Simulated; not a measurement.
Trial structure: [hydrogen peroxide]+, multiplicity 4.

```xyz
4

O     -0.6358     0.0061     0.3415
O      0.6268     0.0086    -0.3451
H     -1.2673    -0.0217    -0.4427
H      1.2763     0.0070     0.4463
```
Charge +1, spin multiplicity 4.

Method: PBE/def2-TZVP, unrestricted.

After 10 energy evaluations the energy has fallen by 85.2 kcal/mol and it ends as a complex of HO + HO (closest contact O1···O2 2.1 Å, total charge +1). Against the intended bonding: No longer counted as bonds: O1–O2 (1.44 → 2.14 Å). The end point (C2): minimum.

Final geometry:
```xyz
4

O     -1.0109     0.1953     0.3579
O      1.0069     0.2116    -0.3597
H     -1.4717    -0.2195    -0.4412
H      1.4757    -0.1874     0.4430
```

At this level the state lies 69.7 kcal/mol above the end found at multiplicity 2. At the end point <S²> = 3.76. Which piece holds the charge and spin is not read from the run. Bonds are judged by distance (1.2 times the sum of covalent radii, 1.32 for bridging hydrogen, 1.5 where pieces are held stiffly; atoms across a flat four-ring of two O, N, S or halogen bridges, and doubly bridged s-block atoms, are not joined).
